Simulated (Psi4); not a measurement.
# doublet BH2Cl+: levels of theory compared

We compute a comparison of 4 runs (U-revPBE/cc-pVTZ, UB3LYP/cc-pVTZ, UBLYP/cc-pVTZ, UPBE0/cc-pVTZ) of doublet BH2Cl+. 

The results are computed with Psi4 1.11.

**1. The molecule**

BH2Cl+: 4 atoms, total charge +1, spin state doublet. SMILES of the parent species: `[H]B([H])Cl`. The coordinates come from a GFN2-xTB relaxation. That shape belongs to the parent species and isn't relaxed for this state.

Bond lengths: B1–Cl4 1.673 Å, B1–H2 1.172 Å, B1–H3 1.172 Å. Angles: H2–B1–Cl4 119.1°, H3–B1–Cl4 119.0°, H2–B1–H3 121.9°.

**2. A single-point energy at U-revPBE/cc-pVTZ (run 1)**

The input, calc.py:

```python
import psi4

psi4.set_memory(1600000000)
psi4.set_num_threads(1)
psi4.core.set_output_file('run.log', False)

m = psi4.geometry("""
1 2
B      0.069310     0.114420    -0.000410
H      1.240090     0.070720     0.015540
H     -0.512130     1.131590    -0.018950
Cl    -0.797280    -1.316740     0.003830
units angstrom
symmetry c1
""")

options = {'basis': 'cc-pVTZ', 'reference': 'uks', 'puream': True, 'e_convergence': 1e-09, 'd_convergence': 1e-08, 'scf_type': 'pk', 'dft_radial_points': 99, 'dft_spherical_points': 590, 'maxiter': 200}
psi4.set_options(options)

e_tot = psi4.energy("revpbe")
print(f'revpbe energy: {e_tot:.10f} Eh')
```

Command:

```sh
$ python calc.py
```

run.log:

```text
[...]
  Running in c1 symmetry.
[...]
  Nuclear repulsion =   38.958045577157094
[...]
  Multiplicity = 2
[...]
  Nalpha       = 12
  Nbeta        = 11
[...]
    Number of basis functions: 92
[...]
   @UKS iter   1:  -485.58401524966933    3.44916e-01   5.87738e-03 DIIS/ADIIS
[...]
   @UKS iter  12:  -485.79473602429289   -1.59162e-12   4.39998e-09 DIIS
[...]
   @S^2 Observed:                7.529085917E-01
[...]
  @UKS Final Energy:  -485.79473602429289
   => Energetics <=
    Nuclear Repulsion Energy =             38.9580455771570939
    One-Electron Energy =                -738.9034258892042999
    Two-Electron Energy =                 246.7671826294747746
    DFT Exchange-Correlation Energy =     -32.6165383417204282
    Empirical Dispersion Energy =           0.0000000000000000
    VV10 Nonlocal Energy =                  0.0000000000000000
    Total Energy =                       -485.7947360242928880
[...]
 Multipole Moments:
 ------------------------------------------------------------------------------------
     Multipole            Electronic (a.u.)      Nuclear  (a.u.)        Total (a.u.)
 ------------------------------------------------------------------------------------
 L = 1.  Multiply by 2.5417464519 to convert [e a0] to [Debye]
 Dipole X            :         -0.8150164            1.3494151            0.5343987
 Dipole Y            :         -1.3460608            2.2287107            0.8826499
 Dipole Z            :          0.0037104           -0.0063272           -0.0026169
 Magnitude           :                                                    1.0318235
[...]
```

Standard output:

```text
revpbe energy: -485.7947360243 Eh
```

Run time: 22 s. Hardware: 1 thread of Intel Xeon Platinum 8259CL at 2.50GHz (Skylake/Cascade Lake), shared host; peak memory 1.1 GiB.

**3. Energy and forces at UB3LYP/cc-pVTZ (run 2)**

The input, bclh2.in:

```
memory 1600 mb

molecule mol {
  1 2
  B      0.069310     0.114420    -0.000410
  H      1.240090     0.070720     0.015540
  H     -0.512130     1.131590    -0.018950
  Cl    -0.797280    -1.316740     0.003830
  symmetry c1
}

set {
  basis                cc-pVTZ
  reference            uks
  puream               true
  e_convergence        1e-09
  d_convergence        1e-08
  scf_type             pk
  dft_radial_points    99
  dft_spherical_points 590
  maxiter              200
}

E, wfn = gradient('b3lyp', return_wfn=True)
oeprop(wfn, 'MAYER_INDICES', 'MULLIKEN_CHARGES', 'LOWDIN_CHARGES')
```

Command:

```sh
$ psi4 -n 1 bclh2.in bclh2.out
```

bclh2.out:

```text
[...]
  Running in c1 symmetry.
[...]
  Nuclear repulsion =   38.958045577157094
[...]
  Multiplicity = 2
[...]
  Nalpha       = 12
  Nbeta        = 11
[...]
    Number of basis functions: 92
[...]
   @UKS iter   1:  -485.78986925597445    2.16300e-01   4.31911e-03 DIIS/ADIIS
[...]
   @UKS iter  11:  -485.90120275459014   -8.18545e-12   6.41401e-09 DIIS
[...]
   @S^2 Observed:                7.550114308E-01
[...]
  @UKS Final Energy:  -485.90120275459014
   => Energetics <=
    Nuclear Repulsion Energy =             38.9580455771570939
    One-Electron Energy =                -738.9141884006201053
    Two-Electron Energy =                 240.4241590263148112
    DFT Exchange-Correlation Energy =     -26.3692189574420048
    Empirical Dispersion Energy =           0.0000000000000000
    VV10 Nonlocal Energy =                  0.0000000000000000
    Total Energy =                       -485.9012027545902015
[...]
  -Total Gradient:
     Atom            X                  Y                   Z
    ------   -----------------  -----------------  -----------------
       1        0.011734201993     0.019334545455    -0.000065179359
       2       -0.021373069456    -0.003211701516    -0.000242649791
       3        0.007047864903    -0.020399646906     0.000316569431
       4        0.002591198878     0.004277127625    -0.000008739358
[...]
```

Run time: 35 s. Hardware: 1 thread of Intel Xeon Platinum 8259CL at 2.50GHz (Skylake/Cascade Lake), shared host; peak memory 1.1 GiB.

**4. Energy and forces at UBLYP/cc-pVTZ (run 3)**

The input, job.py:

```python
import psi4

psi4.set_memory(1600000000)
psi4.set_num_threads(1)
psi4.set_output_file('bclh2.out', False)

mol = psi4.geometry("""
1 2
B      0.069310     0.114420    -0.000410
H      1.240090     0.070720     0.015540
H     -0.512130     1.131590    -0.018950
Cl    -0.797280    -1.316740     0.003830
symmetry c1
""")

options = {'reference': 'uks', 'puream': True, 'e_convergence': 1e-09, 'd_convergence': 1e-08, 'scf_type': 'pk', 'dft_radial_points': 99, 'dft_spherical_points': 590, 'maxiter': 200}
psi4.set_options(options)

e, wfn = psi4.gradient("blyp/cc-pVTZ", return_wfn=True)
psi4.oeprop(wfn, "MULLIKEN_CHARGES", "MAYER_INDICES", "LOWDIN_CHARGES", title="BLYP")
print('gradient / Eh bohr^-1')
print(e.np.round(6))
print(f'energy = {wfn.energy():.10f} Eh')
```

Command:

```sh
$ python job.py
```

bclh2.out:

```text
[...]
  Running in c1 symmetry.
[...]
  Nuclear repulsion =   38.958045577157094
[...]
  Multiplicity = 2
[...]
  Nalpha       = 12
  Nbeta        = 11
[...]
    Number of basis functions: 92
[...]
   @UKS iter   1:  -485.64453053552694    3.52630e-01   6.12485e-03 ADIIS/DIIS
[...]
   @UKS iter  12:  -485.87048532454980   -8.52651e-13   3.21944e-09 DIIS
[...]
   @S^2 Observed:                7.529294554E-01
[...]
  @UKS Final Energy:  -485.87048532454980
   => Energetics <=
    Nuclear Repulsion Energy =             38.9580455771570939
    One-Electron Energy =                -738.9195351738974296
    Two-Electron Energy =                 246.7809958437290732
    DFT Exchange-Correlation Energy =     -32.6899915715386058
    Empirical Dispersion Energy =           0.0000000000000000
    VV10 Nonlocal Energy =                  0.0000000000000000
    Total Energy =                       -485.8704853245498043
[...]
  -Total Gradient:
     Atom            X                  Y                   Z
    ------   -----------------  -----------------  -----------------
       1        0.012106090961     0.019948327617    -0.000065647677
       2       -0.024611263709    -0.004432935053    -0.000272423667
       3        0.007466438759    -0.023835095731     0.000358776689
       4        0.005038992504     0.008320130778    -0.000020703924
[...]
```

The script printed:

```text
gradient / Eh bohr^-1
[[ 1.2106e-02  1.9948e-02 -6.6000e-05]
 [-2.4611e-02 -4.4330e-03 -2.7200e-04]
 [ 7.4660e-03 -2.3835e-02  3.5900e-04]
 [ 5.0390e-03  8.3200e-03 -2.1000e-05]]
energy = -485.8704853245 Eh
```

It took 33 s on 1 thread of Intel Xeon Platinum 8259CL at 2.50GHz (Skylake/Cascade Lake), shared host; peak memory 1.1 GiB.

**5. A single-point energy at UPBE0/cc-pVTZ (run 4)**

The input, input.json:

```json
{
 "schema_name": "qcschema_input",
 "schema_version": 1,
 "molecule": {
  "schema_name": "qcschema_molecule",
  "schema_version": 2,
  "symbols": ["B", "H", "H", "Cl"],
  "geometry": [0.13097692, 0.21622246, -0.00077479, 2.34343047, 0.13364143, 0.02936634, -0.96778544, 2.13839519, -0.03581031, -1.50664084, -2.48827798, 0.00723765],
  "molecular_charge": 1,
  "molecular_multiplicity": 2,
  "fix_symmetry": "c1"
 },
 "driver": "energy",
 "model": {
  "method": "pbe0",
  "basis": "cc-pVTZ"
 },
 "keywords": {
  "reference": "uks",
  "puream": true,
  "e_convergence": 1e-09,
  "d_convergence": 1e-08,
  "scf_type": "pk",
  "dft_radial_points": 99,
  "dft_spherical_points": 590,
  "maxiter": 200,
  "scf_properties": ["WIBERG_LOWDIN_INDICES", "QUADRUPOLE", "DIPOLE"]
 }
}
```

Command:

```sh
$ psi4 --qcschema input.json -n 1 --memory 1600MB
```

stdout:

```text
[...]
  Running in c1 symmetry.
[...]
  Nuclear repulsion =   38.958045599719050
[...]
  Multiplicity = 2
[...]
  Nalpha       = 12
  Nbeta        = 11
[...]
    Number of basis functions: 92
[...]
   @UKS iter   1:  -485.59702267552933    1.92428e-01   3.87571e-03 DIIS/ADIIS
[...]
   @UKS iter  12:  -485.68638525989167   -1.81899e-12   3.89017e-09 DIIS
[...]
   @S^2 Observed:                7.559364226E-01
[...]
  @UKS Final Energy:  -485.68638525989167
   => Energetics <=
    Nuclear Repulsion Energy =             38.9580455997190498
    One-Electron Energy =                -738.8897881417155986
    Two-Electron Energy =                 238.8088401699279473
    DFT Exchange-Correlation Energy =     -24.5634828878230351
    Empirical Dispersion Energy =           0.0000000000000000
    VV10 Nonlocal Energy =                  0.0000000000000000
    Total Energy =                       -485.6863852598916083
[...]
 Multipole Moments:
 ------------------------------------------------------------------------------------
     Multipole            Electronic (a.u.)      Nuclear  (a.u.)        Total (a.u.)
 ------------------------------------------------------------------------------------
 L = 1.  Multiply by 2.5417464519 to convert [e a0] to [Debye]
 Dipole X            :         -0.8282576            1.3494151            0.5211575
 Dipole Y            :         -1.3679270            2.2287107            0.8607838
 Dipole Z            :          0.0037695           -0.0063272           -0.0025577
 Magnitude           :                                                    1.0062606
 L = 2.  Multiply by 1.3450342976 to convert [e a0^2] to [Debye ang]
 Quadrupole XX       :        -31.7766773           22.0073573           -9.7693200
 Quadrupole XY       :        -22.1533824           23.9727524            1.8193700
[...]
```

The result, in JSON:

```text
{
 "driver": "energy",
 "model": {
  "method": "pbe0",
  "basis": "cc-pVTZ"
 },
 "success": true,
 "return_result": -485.68638525989167,
 "properties": {
  "calcinfo_nbasis": 92,
  "calcinfo_nmo": 92,
  "calcinfo_nalpha": 12,
  "calcinfo_nbeta": 11,
  "calcinfo_natom": 4,
  "nuclear_repulsion_energy": 38.95804559971905,
  "return_energy": -485.68638525989167,
  "scf_one_electron_energy": -738.8897881417156,
  "scf_two_electron_energy": 238.80884016992795,
  "scf_xc_energy": -24.563482887823035,
  "scf_dipole_moment": [0.5211575231156462, 0.8607837583674711, -0.0025577316598438633],
  "scf_total_energy": -485.68638525989167,
  "scf_iterations": 12
 }
}
```

Run time: 23 s. Hardware: 1 thread of Intel Xeon Platinum 8259CL at 2.50GHz (Skylake/Cascade Lake), shared host; peak memory 1.1 GiB.

**6. All runs side by side**

| run | level | task | energy (Eh) | HOMO energy (eV) | LUMO energy (eV) | ⟨S²⟩ | wall time |
| --- | --- | --- | --- | --- | --- | --- | --- |
| 1 | U-revPBE/cc-pVTZ | energy | -485.794736 | -15.97 | -14.77 | 0.753 | 22 s |
| 2 | UB3LYP/cc-pVTZ | gradient | -485.901203 | -17.27 | -14.19 | 0.755 | 35 s |
| 3 | UBLYP/cc-pVTZ | gradient | -485.870485 | -15.88 | -14.71 | 0.753 | 33 s |
| 4 | UPBE0/cc-pVTZ | energy | -485.686385 | -17.54 | -13.92 | 0.756 | 23 s |

**7. Summary of results**

| quantity | value |
| --- | --- |
| run 4: total energy | -485.68639 Eh |
| run 4: HOMO energy (highest over α and β) | -17.54 eV |
| run 4: LUMO energy (lowest over α and β) | -13.92 eV |
| run 4: ⟨S²⟩ | 0.756 |

**Reading.** Totals of different functionals can't be ranked against each other. All runs together took 1.9 min, the longest 35 s.
